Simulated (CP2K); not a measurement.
# PBE/TZV2P-MOLOPT-PBE-GTH (core potential) run of HNO3 (nitric acid)

Aim: the vertical ionisation energy of HNO3 (nitric acid) at PBE/TZV2P-MOLOPT-PBE-GTH (core potential), from 2 runs. 

Program for the calculation: CP2K 2026.2.

2 further runs of the same task are left out: 1 that didn't finish, 1 set aside as unsound or not needed.

**1. Starting point**

HNO3 has 5 atoms, charge 0, and is taken as a singlet. As SMILES, `O=[N+]([O-])O`. The shape is that of a PBE0-D4/def2-TZVP optimisation. This is one conformer, not always the lowest.

Bond lengths: O1–N2 1.186 Å, N2–O3 1.201 Å, N2–O4 1.385 Å, O4–H5 0.970 Å. Angles: O1–N2–O3 130.2°, O1–N2–O4 114.2°, O3–N2–O4 115.7°, N2–O4–H5 103.1°.

**2. The energy at PBE/TZV2P-MOLOPT-PBE-GTH (core potential)**

Input file calc.inp:

```
&GLOBAL
 PROJECT calc
 RUN_TYPE ENERGY
 PRINT_LEVEL MEDIUM
&END GLOBAL
&FORCE_EVAL
 METHOD Quickstep
 &DFT
  BASIS_SET_FILE_NAME BASIS_MOLOPT_UZH
  POTENTIAL_FILE_NAME POTENTIAL_UZH
  &QS
   METHOD GPW
   EPS_DEFAULT 1.0E-10
  &END QS
  &MGRID
   CUTOFF 400
   REL_CUTOFF 50
   NGRIDS 4
  &END MGRID
  &POISSON
   PERIODIC NONE
   POISSON_SOLVER MULTIPOLE
  &END POISSON
  &SCF
   SCF_GUESS ATOMIC
   EPS_SCF 1.0E-06
   MAX_SCF 50
   &OT
    MINIMIZER DIIS
    PRECONDITIONER FULL_ALL
   &END OT
   &OUTER_SCF
    EPS_SCF 1.0E-06
    MAX_SCF 5
   &END OUTER_SCF
  &END SCF
  &XC
   &XC_FUNCTIONAL PBE
   &END XC_FUNCTIONAL
  &END XC
  &PRINT
   &MOMENTS
    PERIODIC F
    REFERENCE COM
    MAX_MOMENT 1
   &END MOMENTS
   &MO_CUBES
    NLUMO 5
    NHOMO -1
    WRITE_CUBE F
   &END MO_CUBES
   &HIRSHFELD OFF
   &END HIRSHFELD
  &END PRINT
 &END DFT
 &SUBSYS
  &CELL
   ABC 9.2 9.1 8.5
   PERIODIC NONE
  &END CELL
  &COORD
   O      1.317870    -0.315800     0.746500
   N      0.253090    -0.279730     0.226190
   O     -0.596440    -1.123960     0.141450
   O     -0.044080     0.932950    -0.373960
   H     -0.930440     0.786540    -0.740170
  &END COORD
  &TOPOLOGY
   &CENTER_COORDINATES
   &END CENTER_COORDINATES
  &END TOPOLOGY
  &KIND O
   BASIS_SET TZV2P-MOLOPT-PBE-GTH-q6
   POTENTIAL GTH-PBE-q6
  &END KIND
  &KIND N
   BASIS_SET TZV2P-MOLOPT-PBE-GTH-q5
   POTENTIAL GTH-PBE-q5
  &END KIND
  &KIND H
   BASIS_SET TZV2P-MOLOPT-PBE-GTH-q1
   POTENTIAL GTH-PBE-q1
  &END KIND
 &END SUBSYS
&END FORCE_EVAL
```

Command:

```
OMP_NUM_THREADS=1 cp2k.psmp calc.inp > calc.out
```

Log:

```text
CP2K| version string:                                       CP2K version 2026.2
[...]
 GLOBAL| Method name                                                        CP2K
[...]
 GLOBAL| Run type                                                         ENERGY
[...]
 DFT| Spin restricted Kohn-Sham (RKS) calculation                            RKS
 DFT| Multiplicity                                                             1
[...]
 DFT| Charge                                                                   0
[...]
 FUNCTIONAL| PBE:
 QS| Method:                                                                 GPW
[...]
 QS| Density cutoff [a.u.]:                                                200.0
[...]
 QS| Relative density cutoff [a.u.]:                                        25.0
[...]
                             - Atoms:                                          5
[...]
                             - Spherical basis functions:                    130
[...]
 Number of electrons:                                                         24
[...]
     1 OT DIIS     0.15E+00    0.7     0.14097209       -55.6389925245 -5.56E+01
[...]
    37 OT DIIS     0.15E+00    0.7     0.00000089       -58.4953034003 -1.03E-10
  *** SCF run converged in    37 steps ***
[...]
  Overlap energy of the core charge distribution:               0.00000007003058
  Self energy of the core charge distribution:               -150.87881712122552
  Core Hamiltonian energy:                                     43.36772301892758
  Hartree energy:                                              62.35131401948328
  Exchange-correlation energy:                                -13.33552338752490
  Total energy:                                               -58.49530340030897
[...]
                     Mulliken Population Analysis
 #  Atom  Element  Kind  Atomic population                           Net charge
       1     O        1          6.631536                             -0.631536
       2     N        2          3.413720                              1.586280
       3     O        1          6.665108                             -0.665108
       4     O        1          6.427366                             -0.427366
       5     H        3          0.862270                              0.137730
 # Total charge                             24.000000                 -0.000000
[...]
  Dipole moment [Debye]
    X= -0.1628471E+01 Y=  0.1053502E+01 Z= -0.1175503E+01  Total=      2.2679490
[...]
 WARNING : did not converge in ot_eigensolver
 number of iterations          299  exceeded maximum
 current gradient / target gradient   7.8882679056287174E-004  /    1.0000000000000001E-005
[...]
 HOMO - LUMO gap [eV] :    4.650733
 ENERGY| Total FORCE_EVAL ( QS ) energy [hartree]            -58.495303400308970
[...]
```

It took 30 s on 1 thread of Arm Neoverse V2, shared host; peak memory 0.66 GiB.

**3. The doublet cation**

Input file mol.inp:

```
&GLOBAL
   PROJECT mol
   RUN_TYPE ENERGY
   PRINT_LEVEL MEDIUM
&END GLOBAL

&FORCE_EVAL
   METHOD QS
   &DFT
      BASIS_SET_FILE_NAME BASIS_MOLOPT_UZH
      POTENTIAL_FILE_NAME POTENTIAL_UZH
      CHARGE 1
      MULTIPLICITY 2
      UKS T
      &QS
         METHOD GPW
         EPS_DEFAULT 1.0E-10
      &END QS
      &MGRID
         CUTOFF 400
         REL_CUTOFF 50
         NGRIDS 4
      &END MGRID
      &POISSON
         PERIODIC NONE
         POISSON_SOLVER MULTIPOLE
      &END POISSON
      &SCF
         SCF_GUESS ATOMIC
         EPS_SCF 1.0E-06
         MAX_SCF 30
         &OT ON
            MINIMIZER DIIS
            PRECONDITIONER FULL_ALL
         &END OT
         &OUTER_SCF
            EPS_SCF 1.0E-06
            MAX_SCF 8
         &END OUTER_SCF
      &END SCF
      &XC
         &XC_FUNCTIONAL PBE
         &END XC_FUNCTIONAL
      &END XC
      &PRINT
         &MOMENTS
            PERIODIC F
            REFERENCE COM
            MAX_MOMENT 1
         &END MOMENTS
         &MO_CUBES
            NLUMO 5
            NHOMO -1
            WRITE_CUBE F
         &END MO_CUBES
         &HIRSHFELD OFF
         &END HIRSHFELD
      &END PRINT
   &END DFT
   &SUBSYS
      &CELL
         ABC [angstrom] 9.2 9.1 8.5
         PERIODIC NONE
      &END CELL
      &COORD
         O      1.317870    -0.315800     0.746500
         N      0.253090    -0.279730     0.226190
         O     -0.596440    -1.123960     0.141450
         O     -0.044080     0.932950    -0.373960
         H     -0.930440     0.786540    -0.740170
      &END COORD
      &TOPOLOGY
         &CENTER_COORDINATES
         &END CENTER_COORDINATES
      &END TOPOLOGY
      &KIND O
         BASIS_SET TZV2P-MOLOPT-PBE-GTH-q6
         POTENTIAL GTH-PBE-q6
      &END KIND
      &KIND N
         BASIS_SET TZV2P-MOLOPT-PBE-GTH-q5
         POTENTIAL GTH-PBE-q5
      &END KIND
      &KIND H
         BASIS_SET TZV2P-MOLOPT-PBE-GTH-q1
         POTENTIAL GTH-PBE-q1
      &END KIND
   &END SUBSYS
&END FORCE_EVAL
```

Command:

```
OMP_NUM_THREADS=1 cp2k.psmp -i mol.inp > mol.out 2>&1
```

Log:

```text
CP2K| version string:                                       CP2K version 2026.2
[...]
 GLOBAL| Method name                                                        CP2K
[...]
 GLOBAL| Run type                                                         ENERGY
[...]
 DFT| Spin unrestricted (spin-polarized) Kohn-Sham calculation               UKS
 DFT| Multiplicity                                                             2
[...]
 DFT| Charge                                                                   1
[...]
 FUNCTIONAL| PBE:
 QS| Method:                                                                 GPW
[...]
 QS| Density cutoff [a.u.]:                                                200.0
[...]
 QS| Relative density cutoff [a.u.]:                                        25.0
[...]
                             - Atoms:                                          5
[...]
                             - Spherical basis functions:                    130
[...]
 Number of electrons:                                                         12
[...]
     1 OT DIIS     0.15E+00    1.2     0.07672556       -55.0394688854 -5.50E+01
[...]
    13 OT DIIS     0.15E+00    1.3     0.00000074       -58.0589808678 -1.54E-09
  *** SCF run converged in    13 steps ***
[...]
  Overlap energy of the core charge distribution:               0.00000007003058
  Self energy of the core charge distribution:               -150.87881712122552
  Core Hamiltonian energy:                                     42.72409845458940
  Hartree energy:                                              63.01085354643424
  Exchange-correlation energy:                                -12.91511581762528
  Total energy:                                               -58.05898086779659
[...]
                     Mulliken Population Analysis
 #  Atom  Element  Kind  Atomic population (alpha,beta) Net charge  Spin moment
       1     O        1         3.393063     2.965418    -0.358481     0.427645
       2     N        2         1.594551     1.623670     1.781779    -0.029119
       3     O        1         3.438143     2.895796    -0.333939     0.542347
       4     O        1         3.168786     3.114118    -0.282904     0.054668
       5     H        3         0.405457     0.400999     0.193544     0.004459
 # Total charge and spin       12.000000    11.000000     1.000000     1.000000
[...]
  Dipole moment [Debye]
    X= -0.1795161E+01 Y=  0.4890957E+00 Z= -0.1040243E+01  Total=      2.1316483
[...]
 WARNING : did not converge in ot_eigensolver
 number of iterations          299  exceeded maximum
 current gradient / target gradient   1.1627841215773019E-003  /    1.0000000000000001E-005
[...]
 WARNING : did not converge in ot_eigensolver
 number of iterations          299  exceeded maximum
 current gradient / target gradient   4.2610579862423058E-004  /    1.0000000000000001E-005
[...]
 HOMO - LUMO gap [eV] :    0.958896
 ENERGY| Total FORCE_EVAL ( QS ) energy [hartree]            -58.058980867796592
[...]
```

Run time: 58 s. Hardware: 1 thread of Arm Neoverse V2, shared host; peak memory 0.85 GiB.

**4. Results**

Level: PBE/TZV2P-MOLOPT-PBE-GTH (core potential).

```
                                          quantity         value
                        singlet HNO3: total energy  -58.49530 Eh
                       singlet HNO3: dipole moment        2.27 D
                         singlet HNO3: HOMO energy      -7.65 eV
                         singlet HNO3: LUMO energy      -3.00 eV
                       singlet HNO3: HOMO–LUMO gap       4.65 eV
                      doublet cation: total energy  -58.05898 Eh
doublet cation: HOMO energy (highest over α and β)     -17.04 eV
 doublet cation: LUMO energy (lowest over α and β)     -16.08 eV
                              doublet cation: ⟨S²⟩         0.755
vertical ionisation energy (to the doublet cation)     11.873 eV
```

Removing an electron at fixed nuclei costs 11.87 eV (274 kcal/mol). The negative HOMO energy of the first species, 7.65 eV, lies 4.22 eV below that difference.
